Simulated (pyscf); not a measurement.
H₂N–NH–Al [singlet] + hydrogen (H₂) → H₂N–NH₂ + AlH [singlet], a four-centre exchange (singlet surface; Al–N, H–H broken, H–N, Al–H formed). PySCF, gas phase, ωB97X-D3(BJ)/def2-SVP geometries. Energies in kJ/mol from the separated reactants.

Small-basis levels: PySCF, no dispersion term, spherical d functions. AM1 to PM7: differences of heats of formation from MOPAC, which are fitted to 298 K values and so differ in kind from electronic energies by zero-point and thermal terms. GFN2-xTB: tblite. Cost: rough CPU time at the saddle relative to B3LYP/6-31G*, from one job on a shared machine.

| level | barrier | reaction energy | cost |
|---|---|---|---|
| SVWN5/6-31G* | 86.8 | +141.0 | 0.8 |
| B3LYP/STO-3G | 153.9 | +191.8 | 0.6 |
| B3LYP/3-21G | 159.9 | +176.2 | 0.8 |
| B3LYP/6-31G* | 147.6 | +112.3 | 1 |
| M06-2X/6-31G* | 145.5 | +123.4 | 3 |
| B3LYP/6-311+G** | 138.0 | +98.2 | 2 |
| GFN2-xTB | 104.3 | +77.2 | – |
| PM6 | 274.9 | +250.5 | – |
| PM7 | 101.5 | -9.2 | – |
| ωB97M-D3(BJ)/def2-TZVP | 134.9 | +110.0 | – |

Against the last row the barrier runs from -48.2 (SVWN5/6-31G*) to +140.0 kJ/mol (PM6). At SVWN5/6-31G*, B3LYP/STO-3G, B3LYP/3-21G this geometry lies under one side, so the entry may be no barrier of that level: it is a single point on another level's saddle. ωB97M-D3(BJ)/def2-TZVP has limits of its own. On the product side the descent ends in an adduct with a Al–N contact (not fully relaxed), 82.4 kJ/mol under the separated species and 101.8 kJ/mol under the saddle at ωB97X-D3(BJ)/def2-TZVP. What is counted as broken (Al–N) persists as a longer contact in the product adduct; parting that adduct is a step of its own. At the saddle there is also a short Al–H contact that neither side keeps. H₂N–NH–Al [singlet] is closed by a dative Al–N contact. H₂N–NH–Al [singlet] lies 38.5 kJ/mol over its isomer HN=Al–NH₂ (electronic energy, ωB97M-D3(BJ)/def2-TZVP). This is the saddle that the search found; another between the same sides may lie lower.
